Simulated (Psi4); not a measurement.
# PH (SMILES [PH]) at UTPSS/cc-pVTZ

What is the energy change on altering one bond length of PH at UTPSS/cc-pVTZ? 

The calculation is run with Psi4 1.11.

2 further runs of the same task are left out: 1 that didn't finish, 1 set aside as unsound or not needed.

### Step 1. Starting point

PH: 2 atoms, total charge 0, spin state triplet. SMILES: `[PH]`. The coordinates come from a PBE0-D4/def2-TZVP relaxation.

Bond lengths: P1–H2 1.428 Å.

### Step 2. Energy and forces at UTPSS/cc-pVTZ

Contents of run_ase.py:

```python
import numpy as np
from ase.calculators.psi4 import Psi4
from ase import Atoms

a = Atoms(['P', 'H'], positions=[
    [0.000000, 0.000000, -0.014610],
    [0.000000, 0.000000, 1.413680],
])
calc = Psi4(atoms=a, method='tpss', basis='cc-pVTZ', memory='1600MB', num_threads=1, charge=0, multiplicity=3, label='psi4-calc', reference='uks')
calc.psi4.set_options({'puream': True, 'e_convergence': 1e-09, 'd_convergence': 1e-08, 'scf_type': 'pk', 'dft_radial_points': 99, 'dft_spherical_points': 590, 'maxiter': 100})
a.calc = calc

forces = a.get_forces()
print(f'energy: {a.get_potential_energy():.6f} eV')
print('forces / eV A^-1')
print(np.round(forces, 5))
```

Run with:

```sh
python run_ase.py
```

psi4-calc.dat:

```text
[...]
  Running in c1 symmetry.
[...]
  Nuclear repulsion =    5.557455530774563
[...]
  Multiplicity = 3
[...]
  Nalpha       = 9
  Nbeta        = 7
[...]
    Number of basis functions: 48
[...]
   @UKS iter   1:  -341.88596478873103   -2.92580e-01   5.39283e-03 ADIIS/DIIS
[...]
   @UKS iter  10:  -341.91411536460919   -2.89901e-12   4.83543e-09 DIIS
[...]
   @S^2 Observed:                2.009349228E+00
[...]
    Orbital Energies [Eh]
    ---------------------
    Alpha Occupied:
       1A    -76.644476     2A     -6.396166     3A     -4.577704
       4A     -4.577704     5A     -4.570168     6A     -0.576329
       7A     -0.317889     8A     -0.230470     9A     -0.230470
    Alpha Virtual:
      10A      0.007620    11A      0.150222    12A      0.222598
      13A      0.222598    14A      0.226329    15A      0.226329
      16A      0.249888    17A      0.249888    18A      0.255177
      19A      0.367243    20A      0.522980    21A      0.776809
      22A      0.776809    23A      1.037814    24A      1.197323
      25A      1.197323    26A      1.198099    27A      1.198100
[...]
  @UKS Final Energy:  -341.91411536460919
   => Energetics <=
    Nuclear Repulsion Energy =              5.5574555307745630
    One-Electron Energy =                -483.2409476096719345
    Two-Electron Energy =                 159.3411157904028244
    DFT Exchange-Correlation Energy =     -23.5717390761146888
    Empirical Dispersion Energy =           0.0000000000000000
    VV10 Nonlocal Energy =                  0.0000000000000000
    Total Energy =                       -341.9141153646091880
[...]
 Multipole Moments:
 ------------------------------------------------------------------------------------
     Multipole            Electronic (a.u.)      Nuclear  (a.u.)        Total (a.u.)
 ------------------------------------------------------------------------------------
 L = 1.  Multiply by 2.5417464519 to convert [e a0] to [Debye]
 Dipole X            :          0.0000000            0.0000000            0.0000000
 Dipole Y            :          0.0000000            0.0000000            0.0000000
 Dipole Z            :         -1.1397605            1.3381952            0.1984347
 Magnitude           :                                                    0.1984347
[...]
  -Total Gradient:
     Atom            X                  Y                   Z
    ------   -----------------  -----------------  -----------------
       1       -0.000000000000     0.000000000000     0.001810043416
       2       -0.000000000000    -0.000000000000    -0.001809957869
[...]
```

On the terminal:

```text
energy: -9303.956980 eV
forces / eV A^-1
[[ 0.      -0.      -0.09308]
 [ 0.       0.       0.09307]]
```

It took 13 s on 1 thread of Intel Xeon Platinum 8488C (Sapphire Rapids), shared host; peak memory 0.83 GiB.

### Step 3. The distorted shape: the energy at UTPSS/cc-pVTZ

Contents of calc.py:

```python
import psi4

psi4.set_memory(1600000000)
psi4.set_num_threads(1)
psi4.set_output_file('output.dat', False)

mol = psi4.geometry("""
0 3
P
H 1 1.6425
symmetry c1
no_reorient
no_com
""")

options = {'reference': 'uks', 'puream': True, 'e_convergence': 1e-09, 'd_convergence': 1e-08, 'scf_type': 'pk', 'dft_radial_points': 99, 'dft_spherical_points': 590, 'maxiter': 100}
psi4.set_options(options)

e_tot, wfn = psi4.energy('tpss/cc-pVTZ', return_wfn=True)
psi4.oeprop(wfn, 'WIBERG_LOWDIN_INDICES', 'DIPOLE', 'MAYER_INDICES', title='TPSS')
print(f'tpss/cc-pVTZ energy: {e_tot:.10f} Eh')
for k, v in sorted(psi4.core.scalar_variables().items()):
    print(f'{k:45s} {v:18.10f}')
```

Run with:

```sh
python calc.py
```

output.dat:

```text
[...]
  Running in c1 symmetry.
[...]
  Nuclear repulsion =    4.832668590593607
[...]
  Multiplicity = 3
[...]
  Nalpha       = 9
  Nbeta        = 7
[...]
    Number of basis functions: 48
[...]
   @UKS iter   1:  -341.87997208161755   -3.38059e-01   4.98361e-03 DIIS/ADIIS
[...]
   @UKS iter  10:  -341.90266616169976   -5.35465e-11   7.14901e-09 DIIS
[...]
   @S^2 Observed:                2.009234763E+00
[...]
    Orbital Energies [Eh]
    ---------------------
    Alpha Occupied:
       1A    -76.658906     2A     -6.407216     3A     -4.588539
       4A     -4.588539     5A     -4.582500     6A     -0.560193
       7A     -0.306396     8A     -0.232339     9A     -0.232339
    Alpha Virtual:
      10A     -0.034942    11A      0.168075    12A      0.221533
      13A      0.221533    14A      0.224716    15A      0.224716
      16A      0.248250    17A      0.248250    18A      0.249212
      19A      0.344778    20A      0.469376    21A      0.725146
      22A      0.725146    23A      1.026158    24A      1.195003
      25A      1.195003    26A      1.202555    27A      1.202555
[...]
  @UKS Final Energy:  -341.90266616169976
   => Energetics <=
    Nuclear Repulsion Energy =              4.8326685905936069
    One-Electron Energy =                -481.7363731287397854
    Two-Electron Energy =                 158.5218525865808772
    DFT Exchange-Correlation Energy =     -23.5208142101344357
    Empirical Dispersion Energy =           0.0000000000000000
    VV10 Nonlocal Energy =                  0.0000000000000000
    Total Energy =                       -341.9026661616997558
[...]
 Multipole Moments:
 ------------------------------------------------------------------------------------
     Multipole            Electronic (a.u.)      Nuclear  (a.u.)        Total (a.u.)
 ------------------------------------------------------------------------------------
 L = 1.  Multiply by 2.5417464519 to convert [e a0] to [Debye]
 Dipole X            :         -0.0000000            0.0000000           -0.0000000
 Dipole Y            :          0.0000000            0.0000000            0.0000000
 Dipole Z            :         -1.4611931            1.5388931            0.0777000
 Magnitude           :                                                    0.0777000
[...]
```

The script printed:

```text
tpss/cc-pVTZ energy: -341.9026661617 Eh
CURRENT ENERGY                                   -341.9026661617
CURRENT REFERENCE ENERGY                         -341.9026661617
DD SOLVATION ENERGY                                 0.0000000000
DFT FUNCTIONAL TOTAL ENERGY                      -341.9026661617
DFT TOTAL ENERGY                                 -341.9026661617
DFT VV10 ENERGY                                     0.0000000000
DFT XC ENERGY                                     -23.5208142101
GRID ELECTRONS ALPHA                                8.9999999967
GRID ELECTRONS BETA                                 6.9999999966
GRID ELECTRONS TOTAL                               15.9999999933
NUCLEAR REPULSION ENERGY                            4.8326685906
ONE-ELECTRON ENERGY                              -481.7363731287
PCM POLARIZATION ENERGY                             0.0000000000
PE ENERGY                                           0.0000000000
SCF ITERATION ENERGY                             -341.9026661617
SCF ITERATIONS                                     10.0000000000
SCF TOTAL ENERGY                                 -341.9026661617
TWO-ELECTRON ENERGY                               158.5218525866
XC GRID RADIAL POINTS                              99.0000000000
XC GRID SPHERICAL POINTS                          590.0000000000
XC GRID TOTAL POINTS                           110564.0000000000
```

It took 10 s on 1 thread of Intel Xeon Platinum 8488C (Sapphire Rapids), shared host; peak memory 0.79 GiB.

### Step 4. Results

Level: UTPSS/cc-pVTZ.

```
                                                         quantity          value
                                        first shape: total energy  -341.91412 Eh
                                       first shape: dipole moment         0.50 D
                  first shape: HOMO energy (highest over α and β)       -6.27 eV
                   first shape: LUMO energy (lowest over α and β)       -3.76 eV
                                                first shape: ⟨S²⟩          2.009
                            first shape: largest force on an atom     0.093 eV/Å
                                    distorted shape: total energy  -341.90267 Eh
                                   distorted shape: dipole moment         0.20 D
              distorted shape: HOMO energy (highest over α and β)       -6.32 eV
               distorted shape: LUMO energy (lowest over α and β)       -3.80 eV
                                            distorted shape: ⟨S²⟩          2.009
energy change with the P1–H2 bond stretched from 1.428 to 1.643 Å       0.312 eV
```

What this shows: With the P1–H2 bond stretched from 1.428 to 1.643 Å the energy rises by 0.31 eV (30.1 kJ/mol). The first shape isn't relaxed at this level, so the change isn't measured from a minimum.
